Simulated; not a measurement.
Program: an electronic-structure code.

Input:

```yaml
crystal:
  periodic: [false, false, false]
  atoms:
    - { symbol: "N", position_ang: [-0.771618, 1.17149, -0.112374] }
    - { symbol: C, position_ang: [0.294417, 0.448715, -0.697269] }
    - { symbol: S, position_ang: [0.201564, -1.415547, -0.655453] }
    - { symbol: S, position_ang: [-0.032624, -1.739906, 1.372356] }
    - { symbol: H, position_ang: [-1.664662, 0.92819, -0.535893] }
    - { symbol: H, position_ang: [-0.838472, 0.970443, 0.884744] }
    - { symbol: H, position_ang: [1.249329, 0.727356, -0.227071] }
    - { symbol: H, position_ang: [0.375304, 0.655171, -1.777605] }
    - { symbol: H, position_ang: [1.275263, -1.792312, 1.731364] }
basis:
  gaussian: { orbitals: def2-SVP }
hamiltonian:
  xc: pbe0
  dispersion: d4
neb:
  order_check: false
  images: 0
  f_tol: 0.05
  max_iterations: 8
  climbing: false
  final_atoms:
    - { symbol: "N", position_ang: [-0.45294744, 1.02609673, -0.20092693] }
    - { symbol: C, position_ang: [0.20591579, 0.02805943, -1.08919184] }
    - { symbol: S, position_ang: [-0.3696965, -1.49141914, -0.74096375] }
    - { symbol: S, position_ang: [-0.01453008, -1.67987192, 1.55424514] }
    - { symbol: H, position_ang: [-1.46422776, 1.03397927, -0.37350686] }
    - { symbol: H, position_ang: [-0.33024808, 0.69731691, 0.79169879] }
    - { symbol: H, position_ang: [-0.09102555, 1.97896077, -0.30281568] }
    - { symbol: H, position_ang: [1.28565525, 0.2272969, -1.09919075] }
    - { symbol: H, position_ang: [1.31960537, -1.86681895, 1.44345088] }
  initial_path:
    images:
      - { positions_ang: [[-0.771618, 1.17149, -0.112374], [0.294417, 0.448715, -0.697269], [0.201564, -1.415547, -0.655453], [-0.032624, -1.739906, 1.372356], [-1.664662, 0.92819, -0.535893], [-0.838472, 0.970443, 0.884744], [1.249329, 0.727356, -0.227071], [0.375304, 0.655171, -1.777605], [1.275263, -1.792312, 1.731364]] }
      - { positions_ang: [[-0.72393448, 1.15729783, -0.11543673], [0.31505505, 0.41359815, -0.70975037], [0.13432793, -1.42277536, -0.63853176], [-0.01436768, -1.73514167, 1.39299411], [-1.62862674, 0.92955325, -0.5456463], [-0.80704508, 0.94953443, 0.87319777], [1.13423179, 0.87558493, -0.20247403], [0.40288488, 0.62829373, -1.78918054], [1.27597532, -1.84234529, 1.71762684]] }
      - { positions_ang: [[-0.67625096, 1.14310566, -0.11849945], [0.3356931, 0.3784813, -0.72223175], [0.06709186, -1.43000372, -0.62161051], [0.00388864, -1.73037735, 1.41363223], [-1.59259147, 0.9309165, -0.55539959], [-0.77561815, 0.92862587, 0.86165155], [1.01913458, 1.02381386, -0.17787707], [0.43046577, 0.60141646, -1.80075608], [1.27668763, -1.89237858, 1.70388968]] }
      - { positions_ang: [[-0.62856744, 1.12891349, -0.12156218], [0.35633115, 0.34336445, -0.73471312], [-0.00014421, -1.43723208, -0.60468927], [0.02214496, -1.72561302, 1.43427034], [-1.55655621, 0.93227975, -0.56515289], [-0.74419123, 0.9077173, 0.85010532], [0.90403737, 1.17204279, -0.1532801], [0.45804665, 0.57453919, -1.81233162], [1.27739995, -1.94241187, 1.69015252]] }
      - { positions_ang: [[-0.58088392, 1.11472133, -0.1246249], [0.3769692, 0.3082476, -0.7471945], [-0.06738028, -1.44446044, -0.58776802], [0.04040128, -1.72084869, 1.45490845], [-1.52052094, 0.933643, -0.57490619], [-0.7127643, 0.88680873, 0.8385591], [0.78894016, 1.32027172, -0.12868313], [0.48562753, 0.54766191, -1.82390716], [1.27811227, -1.99244516, 1.67641535]] }
      - { positions_ang: [[-0.54547608, 1.09856652, -0.13446412], [0.36713574, 0.26150809, -0.79074148], [-0.13085367, -1.45289068, -0.59726922], [0.04241172, -1.71417824, 1.47511835], [-1.49825047, 0.94539737, -0.55686328], [-0.65629498, 0.85646139, 0.82822074], [0.64001188, 1.45933892, -0.13709921], [0.58677767, 0.50012035, -1.7485278], [1.2830392, -2.00072371, 1.64442501]] }
      - { positions_ang: [[-0.52234392, 1.08044907, -0.15107982], [0.32683075, 0.20314593, -0.86535407], [-0.19056438, -1.4625228, -0.63319285], [0.02817627, -1.70560166, 1.49490005], [-1.4897448, 0.96754284, -0.51102418], [-0.57478325, 0.81667527, 0.81909025], [0.45725252, 1.58924438, -0.17852833], [0.76149707, 0.43191449, -1.58619354], [1.29218074, -1.96724752, 1.59418147]] }
      - { positions_ang: [[-0.49921176, 1.06233163, -0.16769552], [0.28652576, 0.14478376, -0.93996666], [-0.25027509, -1.47215491, -0.66911649], [0.01394082, -1.69702508, 1.51468175], [-1.48123912, 0.98968832, -0.46518507], [-0.49327153, 0.77688915, 0.80995977], [0.27449316, 1.71914984, -0.21995744], [0.93621646, 0.36370862, -1.42385928], [1.30132228, -1.93377133, 1.54393794]] }
      - { positions_ang: [[-0.4760796, 1.04421418, -0.18431123], [0.24622078, 0.08642159, -1.01457925], [-0.30998579, -1.48178703, -0.70504012], [-0.00029463, -1.6884485, 1.53446344], [-1.47273344, 1.0118338, -0.41934597], [-0.4117598, 0.73710303, 0.80082928], [0.09173381, 1.8490553, -0.26138656], [1.11093585, 0.29550276, -1.26152501], [1.31046383, -1.90029514, 1.49369441]] }
      - { positions_ang: [[-0.45294744, 1.02609673, -0.20092693], [0.20591579, 0.02805943, -1.08919184], [-0.3696965, -1.49141914, -0.74096375], [-0.01453008, -1.67987192, 1.55424514], [-1.46422776, 1.03397927, -0.37350686], [-0.33024808, 0.69731691, 0.79169879], [-0.09102555, 1.97896077, -0.30281568], [1.28565525, 0.2272969, -1.09919075], [1.31960537, -1.86681895, 1.44345088]] }
```

Command:

```bash
$ dft run input.yaml --threads 2 --pin off --max-ram 3072MiB --backend cpu --events-out ev --progress --plain --runs-dir out
```

Q: What happens when this is run?

A: The program refused the input.

```
Error: 2 input errors — fix all and re-run
  1. invalid value for `neb.images`: must be ≥ 1; got 0
  2. invalid value for `neb.initial_path`: its number of entries is 10 where neb.images is 0 — a listed band holds both endpoints and every movable image in path order, neb.images + 2 = 2 entries, and is never re-spaced: set neb.images to 8, or list 2 entries
```

Run time: the PBE0-D4/def2-SVP path search behind this (9 atoms in its input) lasted 0.04 s of wall time on 2 threads of Arm Neoverse V1. The host was shared, so the time is rough. The program was a development build.
